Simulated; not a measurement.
Coupled-cluster diagnostics for the cluster C₆H₄.

Geometry of the singlet (B3LYP-D4/def2-SVP):

```xyz
10

C     1.332   -0.178    0.215
C     0.964    0.817   -0.619
C    -1.332    0.178   -0.215
C    -0.483    1.010   -0.853
C    -0.964   -0.817    0.619
C     0.483   -1.010    0.853
H    -0.733    1.825   -1.535
H    -1.612   -1.512    1.156
H     0.733   -1.825    1.535
H     1.612    1.512   -1.156
```

Correlated methods freeze 6 core orbitals. Another isomer (singlet) lies 1.49 eV lower at PBE0-D4/def2-TZVP; other spin states weren't run for this one.

Question: Estimate the CCSD(T) correlation energy, the shares of MP2 and (T), T1 and the reference's ⟨S²⟩ for: charge 0, singlet, own geometry in def2-TZVPP; and the rough time on 4 threads of Arm Neoverse N1 on a shared host.

Answer: 
```
                          state       basis  correlation (eV)  MP2 share (%)  (T) share (%)     T1  ⟨S²⟩ (pure)  wall time                                          remarks
charge 0, singlet, own geometry  def2-TZVPP           -29.443           96.3            7.5  0.017  0.00 (0.00)    9.6 min  flagged by the program, restricted SCF unstable
```
Customary marks for T1 are 0.02 (closed shells), 0.045 (open shells) and about 0.05 (3d metals). T1 stays under 0.02 throughout.
